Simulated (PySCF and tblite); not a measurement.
Results of a calculation; reference values are marked as such.
Conformers and averaged properties: C₃H₆O₂, numbered as in [CH3:1][CH2:2][C:3](=[O:4])[OH:5]

Search: ETKDG, MMFF94s, GFN2-xTB, 90 starts; geometries at GFN2-xTB. Energies: B3LYP-D3(BJ)/def2-SVP (IEF-PCM, chloroform), with GFN2-xTB thermal terms (modes under about 100 cm⁻¹ blended into free rotors). Symmetry numbers and mirror images are counted. Conformers within 3 kcal/mol (GFN2-xTB free energy) were kept, 10 at most. GIAO shieldings: B97-2/pcSseg-1 (IEF-PCM, chloroform). Couplings: B3LYP/pcJ-1 (gas phase; spin-dipole term only for pairs with B, N, F, Si or P). Couplings are for ¹³C, ¹H, ¹⁷O. Shifts are against TMS (¹H), TMS (¹³C) at the same level. (PySCF 2.14, tblite 0.8.)

Torsions listed: C1–C2–C3–O5, O4–C3–O5–H5. Of a mirror pair one member is shown.

```tsv
conformer	shape	symmetry	E(GFN2) kcal/mol	E(DFT) kcal/mol	G(298.15 K) kcal/mol	weight %	dipole D
1	180°, 0°	Cs	0.00	0.00	0.00	89.0	1.88
2	79°, 1°	C1 (pair)	0.38	1.31	1.24	11.0	2.02
```

Weights (%) against temperature:

| T (K) | 1 | 2 | S(mix) cal/mol/K |
| --- | --- | --- | --- |
| 200 | 96.7 | 3.3 | 0.34 |
| 250 | 93.0 | 7.0 | 0.60 |
| 298.15 | 89.0 | 11.0 | 0.84 |
| 350 | 84.7 | 15.3 | 1.06 |
| 400 | 80.8 | 19.2 | 1.24 |

Averaged shifts at 298.15 K. ¹H: 2.53 (H2, 2H), 1.17 (H1, 3H) ppm. ¹³C: 179.0 (C3), 29.9 (C2), 11.9 (C1) ppm.

Averaged couplings (Hz): ¹J(C1,C2) 36.0, ³J(C1,O4) -1.1, ³J(C1,O5) -2.1, ¹J(C1,H1) 134.6, ²J(C1,H2) -3.4, ⁴J(C1,H5) 1.5, ¹J(C2,C3) 58.9, ²J(C2,O4) -1.5, ²J(C2,O5) -19.9, ²J(H1,C2) -3.9, ¹J(C2,H2) 134.6, ³J(C2,H5) 7.3, ¹J(C3,O4) 29.9, ¹J(C3,O5) 33.8, ³J(H1,C3) 6.0, ²J(H2,C3) -7.0, ²J(C3,H5) -5.4, ³J(H2,O4) -1.2, ³J(O4,H5) 1.6, ³J(H2,O5) -0.1, ¹J(O5,H5) -77.8, ²J(H1,H1) -13.6, ³J(H1,H2) 7.9, ²J(H2,H2) -18.4.

Coordinates of conformer 1 (Å):

```xyz
11

C    -1.468    0.192    0.073
C    -0.165   -0.584   -0.057
C     1.039    0.322   -0.010
O     1.027    1.515    0.110
O     2.180   -0.377   -0.121
H    -1.491    0.734    1.015
H    -1.557    0.915   -0.733
H    -2.317   -0.485    0.035
H    -0.128   -1.135   -0.999
H    -0.061   -1.314    0.749
H     2.945    0.219   -0.089
```

H on N, O and S are left out: they exchange, and hydrogen bonds move them by several ppm. Shifts are unscaled: against experiment ¹³C can be off by 15 ppm or more and ¹H by 0.8 ppm.

Search and properties took 45 s on 1 thread of Intel Xeon 6975P-C (shared host) (rough), launched as `OMP_NUM_THREADS=1 python ens_run.py task.json out`.


Conformer gaps in def2-SVP on xTB geometries can be 2 kcal/mol too large for S=O, P=O and other polar bonds.